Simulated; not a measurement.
in.yaml

```yaml
crystal:
  periodic: [false, false, false]
  atoms:
    - {symbol: Na, position_ang: [0.000000, 0.000000, 0.000000]}
    - {symbol: Na, position_ang: [0.000000, 0.000000, 3.538800]}
basis:
  gaussian: {orbitals: def2-mTZVP}
total_charge: -1
magnetization: {spin_polarized: false, initial_magnetization: 1}
hamiltonian: {xc: hf}
output: {orbitals: {seedname: orbitals}}
```

```sh
$ dft run in.yaml --threads 1 --pin off --events-out ev --progress --plain --max-ram 2393MiB
```

Output:

```
320 factors; integrals over basis functions are off by at most 4.3e-5 eV
mean field evaluation 1: about -8808.4371 eV, gradient 1.3e0 eV
mean field evaluation 2: about -8808.4389 eV, gradient 1.2e0 eV
mean field evaluation 4: about -8808.4700 eV, gradient 9.0e-2 eV
mean field evaluation 8: about -8808.4699 eV, gradient 1.8e-5 eV
mean field evaluation 16: about -8808.4859 eV, gradient 4.5e-3 eV
mean field evaluation 32: about -8808.4699 eV, gradient 9.1e-6 eV
mean field evaluation 64: about -8808.4819 eV, gradient 1.7e-1 eV
mean field evaluation 96: about -8807.3465 eV, gradient 3.9e-1 eV
mean field -8808.48584321 eV, -323.7058841320 hartree, gradient 1.7e-5 eV, S^2 0.750000; 2 other end points of the search recorded, 0 dependent functions left out
reference -8808.48584321 eV, -323.7058841320 hartree; 12, 11 occupied and 16, 17 virtual orbitals, 320 factors
Total energy: -8808.48584321 eV, -323.7058841320 hartree
```

Ran on 1 thread of Arm Neoverse V2, shared host: 0.3 s wall, 0.2 GiB peak host memory.
